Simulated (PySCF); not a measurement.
**HOMO energy and vertical ionisation energy**

B3LYP-D3(BJ)/ma-def2-TZVP single points (PySCF) on relaxed neutral molecules. The ionisation energy is the difference of two SCF energies at the neutral's structure.

| molecule | −ε(HOMO) / eV | vertical ionisation energy / eV |
| --- | --- | --- |
| 1-propanethiol, `CCCS` (C3H8S) | 6.55 | 9.12 |
| methylamine, `CN` (CH5N) | 6.67 | ? |
| diethyl ether, `CCOCC` (C4H10O) | 7.10 | 9.51 |
| hydroxylamine, `NO` (H3NO) | 7.30 | 10.57 |
| carbonyl sulfide, `O=C=S` (COS) | 8.44 | 11.29 |
| hydrogen isocyanide, `[C-]#[NH+]` (CHN) | 8.99 | 12.25 |
| `CO[C@H](F)C#N` (C3H4FNO) | 9.06 | 11.54 |
| methane, `C` (CH4) | 10.72 | 14.11 |
| hydrogen molecule, `[H][H]` (H2) | 11.71 | 16.40 |

Problem. Fit a straight line to the complete rows and predict the ionisation energy of methylamine, `CN` (CH5N).

Solution. IE = 0.303 + 1.322·(−ε) (8 points, rms 0.44 eV, correlation 0.981). At 6.67 this gives 9.12 eV; the calculation itself gave 9.65 eV, so the fit is off by 0.53.

(methylamine) Hardware: 1 thread of Arm Neoverse N1, shared with other jobs. Command: `OMP_NUM_THREADS=1 python redox_run.py task.json out`. Structures, frequencies and single points: 2.5 min.
